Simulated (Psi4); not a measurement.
# CAM-B3LYP/6-31+G(d,p) (spherical functions, sweep point 5) run of LiF (SMILES [Li][F])

Aim: the vertical singlet–triplet gap of LiF at CAM-B3LYP/6-31+G** (spherical functions, sweep point 5), from 2 runs. 

The calculation is run with Psi4 1.11.

### 1 Starting point

LiF has 2 atoms, charge 0, and is taken as a singlet. As SMILES, `[Li][F]`. The shape is that of a PBE0-D4/def2-TZVP optimisation.

Bond lengths: Li1–F2 1.560 Å.

### 2 The energy at CAM-B3LYP/6-31+G(d,p) (spherical functions, sweep point 5)

Input file fli.in:

```
memory 1.6 GB

molecule molecule1 {
  0 1
  Li    -1.25559073     0.41265949    -0.65186103
  F      1.25559073    -0.41265949     0.65186103
  units au
  symmetry c1
}

set globals {
  basis 6-31+G**
  puream true
  scf_type pk
  dft_radial_points 99
  dft_spherical_points 590
}

energy_value, wavefunction = energy('cam-b3lyp', return_wfn=True)
```

The run is started by

```sh
$ psi4 fli.in fli.out -n 1
```

fli.out:

```text
[...]
  Running in c1 symmetry.
[...]
  Nuclear repulsion =    9.160769995074576
[...]
  Multiplicity = 1
[...]
  Nalpha       = 6
  Nbeta        = 6
[...]
    Number of basis functions: 36
[...]
   @RKS iter   1:  -107.23630916649719   -4.35349e-01   1.79727e-02 ADIIS/DIIS
[...]
   @RKS iter   7:  -107.39214542395018   -1.88698e-08   6.07107e-07 DIIS
[...]
    Orbital Energies [Eh]
    ---------------------
    Doubly Occupied:
       1A    -24.618341     2A     -2.076672     3A     -1.080566
       4A     -0.367025     5A     -0.351802     6A     -0.351802
[...]
  @RKS Final Energy:  -107.39214542395018
   => Energetics <=
    Nuclear Repulsion Energy =              9.1607699950745758
    One-Electron Energy =                -169.1393575288464035
    Two-Electron Energy =                  61.7333848001975554
    DFT Exchange-Correlation Energy =      -9.1469426903759281
    Empirical Dispersion Energy =           0.0000000000000000
    VV10 Nonlocal Energy =                  0.0000000000000000
    Total Energy =                       -107.3921454239501827
[...]
 Multipole Moments:
 ------------------------------------------------------------------------------------
     Multipole            Electronic (a.u.)      Nuclear  (a.u.)        Total (a.u.)
 ------------------------------------------------------------------------------------
 L = 1.  Multiply by 2.5417464519 to convert [e a0] to [Debye]
 Dipole X            :          0.0000000            0.0000000            0.0000000
 Dipole Y            :         -0.0000000            0.0000000           -0.0000000
 Dipole Z            :         -3.1930977            0.6966421           -2.4964555
 Magnitude           :                                                    2.4964555
[...]
```

It took 4.2 s on 1 thread of Intel Xeon at 2.70GHz, shared host; peak memory 0.32 GiB.

### 3 The triplet at the same level

Input file job.dat:

```
memory 1600 MB

molecule {
  0 3
  Li    -1.25559073     0.41265949    -0.65186103
  F      1.25559073    -0.41265949     0.65186103
  units au
  symmetry c1
}

set {
  basis                6-31+G**
  reference            uks
  puream               true
  scf_type             pk
  dft_radial_points    99
  dft_spherical_points 590
  maxiter              100
}

e_tot, wfn = energy('cam-b3lyp', return_wfn=True)
```

The run is started by

```sh
$ psi4 -i job.dat -o job.out -n 1
```

job.out:

```text
[...]
  Running in c1 symmetry.
[...]
  Nuclear repulsion =    9.160769995074576
[...]
  Multiplicity = 3
[...]
  Nalpha       = 7
  Nbeta        = 5
[...]
    Number of basis functions: 36
[...]
   @UKS iter   1:  -107.14488381055119   -3.43923e-01   2.32758e-03 DIIS/ADIIS
[...]
   @UKS iter   7:  -107.14848145318186   -2.60183e-08   4.69513e-07 DIIS
[...]
   @S^2 Observed:                2.001324171E+00
[...]
    Orbital Energies [Eh]
    ---------------------
    Alpha Occupied:
       1A    -25.001592     2A     -2.098587     3A     -1.438130
       4A     -0.755512     5A     -0.683029     6A     -0.667434
       7A     -0.154334
    Alpha Virtual:
       8A     -0.002223     9A     -0.000522    10A     -0.000220
      11A      0.017374    12A      0.031826    13A      0.034306
      14A      0.047110    15A      0.167921    16A      0.171234
      17A      0.181165    18A      0.228595    19A      0.234102
      20A      0.245561    21A      0.260488    22A      0.473945
      23A      0.474036    24A      0.577416    25A      0.584952
[...]
  @UKS Final Energy:  -107.14848145318186
   => Energetics <=
    Nuclear Repulsion Energy =              9.1607699950745758
    One-Electron Energy =                -165.9488393759636438
    Two-Electron Energy =                  58.6412701457545111
    DFT Exchange-Correlation Energy =      -9.0016822180473248
    Empirical Dispersion Energy =           0.0000000000000000
    VV10 Nonlocal Energy =                  0.0000000000000000
    Total Energy =                       -107.1484814531818728
[...]
 Multipole Moments:
 ------------------------------------------------------------------------------------
     Multipole            Electronic (a.u.)      Nuclear  (a.u.)        Total (a.u.)
 ------------------------------------------------------------------------------------
 L = 1.  Multiply by 2.5417464519 to convert [e a0] to [Debye]
 Dipole X            :         -0.0000000            0.0000000           -0.0000000
 Dipole Y            :         -0.0000000            0.0000000           -0.0000000
 Dipole Z            :          0.3656873            0.6966421            1.0623295
 Magnitude           :                                                    1.0623295
[...]
```

Run time: 5.1 s. Hardware: 1 thread of Intel Xeon at 2.70GHz, shared host; peak memory 0.32 GiB.

### 4 Summary of results

Level: CAM-B3LYP/6-31+G** (spherical functions, sweep point 5).

| quantity | value |
| --- | --- |
| singlet: total energy | -107.39215 Eh |
| singlet: dipole moment | 6.35 D |
| singlet: HOMO energy | -9.57 eV |
| singlet: LUMO energy | -0.87 eV |
| singlet: HOMO–LUMO gap | 8.70 eV |
| triplet: total energy | -107.14848 Eh |
| triplet: dipole moment | 2.70 D |
| triplet: HOMO energy (highest over α and β) | -4.20 eV |
| triplet: ⟨S²⟩ | 2.001 |
| vertical energy of the triplet above the singlet | 6.630 eV |

**Reading.** At this shape the triplet lies 6.63 eV (153 kcal/mol) above the singlet.
